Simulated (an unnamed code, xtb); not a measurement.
Zero-point energy: GFN2-xTB against CCSD(T) for 8 alkali and alkaline-earth species (kcal/mol; each level at its own relaxed geometries; xtb for GFN1-xTB, GFN2-xTB; the unnamed code for the rest; where no basis is named, def2-TZVP; correlated levels with the program's default frozen cores; DFT functionals carry a dispersion term only where D3 is named; B3LYP without a tag has the VWN-RPA local term).

| species | quantity | GFN2-xTB | GFN1-xTB | B3LYP/6-31G* | MP2 | CCSD(T) | GFN2-xTB − CCSD(T) |
|---|---|---|---|---|---|---|---|
| [Be(Me)]+, singlet | harmonic zero-point energy | 20.12 | 21.35 | 22.29 | 22.41 | 22.15 | -2.03 |
| MgH2, singlet | harmonic zero-point energy | 4.60 | 5.52 | 5.89 | 6.05 | 5.89 | -1.29 |
| MgHCl, singlet | harmonic zero-point energy | 3.08 | 3.68 | 3.97 | 4.05 | 3.98 | -0.90 |
| MgHF, singlet | harmonic zero-point energy | 3.69 | 3.84 | 4.38 | 4.40 | 4.34 | -0.65 |
| BeHCl, singlet | harmonic zero-point energy | 5.17 | 5.41 | 5.84 | 5.87 | 5.81 | -0.64 |
| Li(Me), singlet | harmonic zero-point energy | 20.34 | 19.80 | 21.19 | 21.20 | 20.90 | -0.56 |
| Li(OH), singlet | harmonic zero-point energy | 7.96 | 8.14 | 7.74 | 8.21 | 8.18 | -0.23 |
| BeCl2, singlet | harmonic zero-point energy | 2.61 | 2.56 | 2.86 | 2.85 | 2.83 | -0.22 |

Over these rows GFN2-xTB lies above CCSD(T) in 0 and below it in 8. Mean signed difference -0.82 kcal/mol (median -0.65), mean absolute 0.82 kcal/mol. Range: -2.03 ([Be(Me)]+, singlet) to -0.22 (BeCl2, singlet); the mean absolute value is about 9 % of the mean CCSD(T) value.

CCSD(T) is a level with limits of its own, so these are differences from it and not errors. How the rows were picked: each rests on the lowest structure that CCSD(T) found for a species, here main-group singlets alone, and only if it has the bonds drawn (isomer and cluster sets apart). 10 such values of this class stand on points that pass the checks (modes over 15 cm⁻¹, clear bonding, no singlet with degenerate open orbitals and, where defined, T1 under 0.022 for singlets or 0.03 for open shells and <S²> within 0.1 of the pure value); d metals and atoms beyond krypton are not taken. For 8 of them GFN2-xTB reaches like points (same bonds, angles within 12°, torsions within 30°, angle sums at three-coordinate atoms within 8°) that pass too; the other 2 are left out, so the spread may be understated. All of them are shown. Differences are taken before rounding.
